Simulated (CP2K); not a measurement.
# HF/STO-3G run of [NH4]+ (ammonium)

Aim: the vertical singlet–triplet gap of [NH4]+ (ammonium) at HF/STO-3G, from 2 runs. 

The calculation is run with CP2K 2026.2.

3 further runs of the same task are left out: 1 that didn't finish, 2 set aside as unsound or not needed.

## (1) The molecule

[NH4]+: 5 atoms, total charge +1, spin state singlet. As SMILES, `[NH4+]`. The shape is that of a PBE0-D4/def2-TZVP optimisation.

Bond lengths: N1–H2 1.024 Å, N1–H3 1.024 Å, N1–H4 1.024 Å, N1–H5 1.024 Å. Angles: H2–N1–H3 109.5°, H2–N1–H4 109.5°, H2–N1–H5 109.5°, H3–N1–H4 109.5°, H3–N1–H5 109.5°, H4–N1–H5 109.5°.

## (2) A single-point energy at HF/STO-3G

The input, job.inp:

```
&GLOBAL
  PROJECT_NAME job
  RUN_TYPE ENERGY
  PRINT_LEVEL MEDIUM
&END GLOBAL
&FORCE_EVAL
  METHOD QS
  &DFT
    BASIS_SET_FILE_NAME ./sto_3g.basis
    POTENTIAL_FILE_NAME POTENTIAL
    CHARGE 1
    ! Quickstep
    &QS
      METHOD GAPW
      EPS_DEFAULT 1.0E-10
    &END QS
    ! plane-wave cutoff in Ry
    &MGRID
      CUTOFF 280
      REL_CUTOFF 50
      NGRIDS 4
    &END MGRID
    &POISSON
      PERIODIC NONE
      POISSON_SOLVER MULTIPOLE
    &END POISSON
    ! SCF settings
    &SCF
      SCF_GUESS ATOMIC
      EPS_SCF 1.0E-06
      MAX_SCF 40
      &OT
        MINIMIZER DIIS
        PRECONDITIONER FULL_ALL
      &END OT
      &OUTER_SCF
        EPS_SCF 1.0E-06
        MAX_SCF 5
      &END OUTER_SCF
    &END SCF
    ! exchange and correlation
    &XC
      &XC_FUNCTIONAL NONE
      &END XC_FUNCTIONAL
      &HF
        FRACTION 1
        &SCREENING
          EPS_SCHWARZ 1.0E-10
        &END SCREENING
        &MEMORY
          MAX_MEMORY 1050
        &END MEMORY
      &END HF
    &END XC
    &PRINT
      &MOMENTS
        PERIODIC F
        REFERENCE COM
        MAX_MOMENT 1
      &END MOMENTS
      &MO_CUBES
        NLUMO 3
        NHOMO -1
        WRITE_CUBE F
      &END MO_CUBES
      &LOWDIN ON
      &END LOWDIN
      &HIRSHFELD OFF
      &END HIRSHFELD
      &MO_MOLDEN ON
        NDIGITS 8
        NLUMO 3
      &END MO_MOLDEN
    &END PRINT
  &END DFT
  &SUBSYS
    &CELL
      ABC 8.5 8.5 8.6
      PERIODIC NONE
    &END CELL
    &COORD
      N      0.000010     0.000010     0.000000
      H      0.453330    -0.447860     0.801010
      H     -0.972430     0.216180     0.235210
      H      0.023940    -0.633460    -0.803650
      H      0.495160     0.865130    -0.232580
    &END COORD
    &TOPOLOGY
      &CENTER_COORDINATES
      &END CENTER_COORDINATES
    &END TOPOLOGY
    &KIND N
      BASIS_SET STO-3G
      POTENTIAL ALL
      LEBEDEV_GRID 194
      RADIAL_GRID 100
    &END KIND
    &KIND H
      BASIS_SET STO-3G
      POTENTIAL ALL
      LEBEDEV_GRID 194
      RADIAL_GRID 100
    &END KIND
  &END SUBSYS
&END FORCE_EVAL
```

Started as:

```console
$ OMP_NUM_THREADS=1 cp2k.psmp -i job.inp -o job.out
```

Log:

```text
CP2K| version string:                                       CP2K version 2026.2
[...]
 GLOBAL| Method name                                                        CP2K
[...]
 GLOBAL| Run type                                                         ENERGY
[...]
 DFT| Spin restricted Kohn-Sham (RKS) calculation                            RKS
 DFT| Multiplicity                                                             1
[...]
 DFT| Charge                                                                   1
[...]
 QS| Method:                                                                GAPW
[...]
 QS| Density cutoff [a.u.]:                                                140.0
[...]
 QS| Relative density cutoff [a.u.]:                                        25.0
[...]
                             - Atoms:                                          5
[...]
                             - Spherical basis functions:                      9
[...]
 Number of electrons:                                                         10
[...]
     1 OT DIIS     0.15E+00    0.2     0.70441405       -51.2822997154 -5.13E+01
[...]
    29 OT DIIS     0.15E+00    0.2     0.00000073       -55.8673953170 -5.51E-11
  *** SCF run converged in    29 steps ***
[...]
  Overlap energy of the core charge distribution:               0.00000054574302
  Self energy of the core charge distribution:                -53.44147257866216
  Core Hamiltonian energy:                                     -5.49184980031762
  Hartree energy:                                              20.15820537965842
  Exchange-correlation energy:                                  0.00000000000000
  Hartree-Fock Exchange energy:                                -7.68183536461007
[...]
                     Mulliken Population Analysis
 #  Atom  Element  Kind  Atomic population                           Net charge
       1     N        1          7.432198                             -0.432198
       2     H        2          0.641946                              0.358054
       3     H        2          0.641954                              0.358046
       4     H        2          0.641949                              0.358051
       5     H        2          0.641953                              0.358047
 # Total charge                             10.000000                  1.000000
[...]
  Dipole moment [Debye]
    X= -0.8397658E-04 Y= -0.4457807E-04 Z= -0.5092269E-05  Total=      0.0000952
[...]
 HOMO - LUMO gap [eV] :   33.785704
 ENERGY| Total FORCE_EVAL ( QS ) energy [hartree]            -55.867395316955012
[...]
```

Run time: 6.3 s. Hardware: 1 thread of Arm Neoverse V1, shared host; peak memory 0.39 GiB.

## (3) The triplet, same level

The input, qs.inp:

```
&GLOBAL
   PROJECT qs
   RUN_TYPE ENERGY
   PRINT_LEVEL MEDIUM
&END

&FORCE_EVAL
   METHOD Quickstep
   &DFT
      BASIS_SET_FILE_NAME ./sto_3g.basis
      POTENTIAL_FILE_NAME POTENTIAL
      CHARGE 1
      MULTIPLICITY 3
      LSD T
      &QS
         METHOD GAPW
         EPS_DEFAULT 1.0E-10
      &END
      &MGRID
         CUTOFF 280
         REL_CUTOFF 50
         NGRIDS 4
      &END
      # isolated system
      &POISSON
         PERIODIC NONE
         POISSON_SOLVER MULTIPOLE
      &END
      &SCF
         SCF_GUESS ATOMIC
         EPS_SCF 1.0E-07
         MAX_SCF 150
         ADDED_MOS 3
         &DIAGONALIZATION
            ALGORITHM STANDARD
         &END
         &MIXING
            METHOD DIRECT_P_MIXING
            ALPHA 0.4
         &END
      &END
      &XC
         &XC_FUNCTIONAL NONE
         &END
         # exact exchange
         &HF
            FRACTION 1
            &SCREENING
               EPS_SCHWARZ 1.0E-10
            &END
            &MEMORY
               MAX_MEMORY 1050
            &END
         &END
      &END
      &PRINT
         &MOMENTS
            PERIODIC F
            REFERENCE COM
            MAX_MOMENT 1
         &END
         &MO ON
            ENERGIES T
            OCCUPATION_NUMBERS T
            NDIGITS 6
            &EACH
               QS_SCF 0
            &END
            ADD_LAST NUMERIC
         &END
         &LOWDIN ON
         &END
         &HIRSHFELD OFF
         &END
         &MO_MOLDEN ON
            NDIGITS 8
         &END
      &END
   &END
   &SUBSYS
      &CELL
         ABC 8.5 8.5 8.6
         PERIODIC NONE
      &END
      &COORD
         SCALED T
         N    0.52807588   0.48637353   0.50015349
         H    0.58140765   0.43368294   0.59329419
         H    0.41367118   0.51180529   0.52750349
         H    0.53089118   0.41184765   0.40670581
         H    0.58632882   0.58815235   0.47310930
      &END
      &KIND N
         BASIS_SET STO-3G
         POTENTIAL ALL
         LEBEDEV_GRID 194
         RADIAL_GRID 100
      &END
      &KIND H
         BASIS_SET STO-3G
         POTENTIAL ALL
         LEBEDEV_GRID 194
         RADIAL_GRID 100
      &END
   &END
&END
```

Started as:

```console
$ OMP_NUM_THREADS=1 cp2k.psmp -i qs.inp -o qs.out
```

Log:

```text
CP2K| version string:                                       CP2K version 2026.2
[...]
 GLOBAL| Method name                                                        CP2K
[...]
 GLOBAL| Run type                                                         ENERGY
[...]
 DFT| Spin unrestricted (spin-polarized) Kohn-Sham calculation               UKS
 DFT| Multiplicity                                                             3
[...]
 DFT| Charge                                                                   1
[...]
 QS| Method:                                                                GAPW
[...]
 QS| Density cutoff [a.u.]:                                                140.0
[...]
 QS| Relative density cutoff [a.u.]:                                        25.0
[...]
                             - Atoms:                                          5
[...]
                             - Spherical basis functions:                      9
[...]
 Number of electrons:                                                          6
[...]
     1 P_Mix/Diag. 0.40E+00    0.3     1.49563673       -52.4215892643 -5.24E+01
[...]
    49 DIIS/Diag.  0.13E-06    0.3     0.00000008       -55.2025517892  2.91E-12
  *** SCF run converged in    49 steps ***
[...]
  Overlap energy of the core charge distribution:               0.00000054574306
  Self energy of the core charge distribution:                -53.44147257866216
  Core Hamiltonian energy:                                     -4.63665134723947
  Hartree energy:                                              20.10175328939771
  Exchange-correlation energy:                                  0.00000000000000
  Hartree-Fock Exchange energy:                                -7.81047269101707
[...]
  Ideal and single determinant S**2 :                    2.000000       2.010055
[...]
                     Mulliken Population Analysis
 #  Atom  Element  Kind  Atomic population (alpha,beta) Net charge  Spin moment
       1     N        1         4.160877     2.994086    -0.154963     1.166791
       2     H        2         0.280515     0.335118     0.384367    -0.054604
       3     H        2         0.280519     0.335204     0.384277    -0.054685
       4     H        2         0.997561     0.000397     0.002041     0.997164
       5     H        2         0.280528     0.335195     0.384278    -0.054667
 # Total charge and spin        6.000000     4.000000     1.000000     2.000000
[...]
  Dipole moment [Debye]
    X= -0.5036256E-01 Y=  0.1330632E+01 Z=  0.1688492E+01  Total=      2.1503769
 ENERGY| Total FORCE_EVAL ( QS ) energy [hartree]            -55.202551789180461
[...]
```

It took 15 s on 1 thread of Arm Neoverse V1, shared host; peak memory 0.4 GiB.

## (4) Outcome

Level: HF/STO-3G.

| quantity | value |
| --- | --- |
| singlet: total energy | -55.86740 Eh |
| singlet: HOMO energy | -27.40 eV |
| singlet: LUMO energy | 6.39 eV |
| singlet: HOMO–LUMO gap | 33.79 eV |
| triplet: total energy | -55.20255 Eh |
| triplet: HOMO energy (highest over α and β) | -9.41 eV |
| triplet: ⟨S²⟩ | 2.010 |
| vertical energy of the triplet above the singlet | 18.091 eV |

What this shows: At this shape the triplet lies 18.09 eV (1746 kJ/mol) above the singlet. In a minimal basis such a difference can be off by several eV, whatever the method.
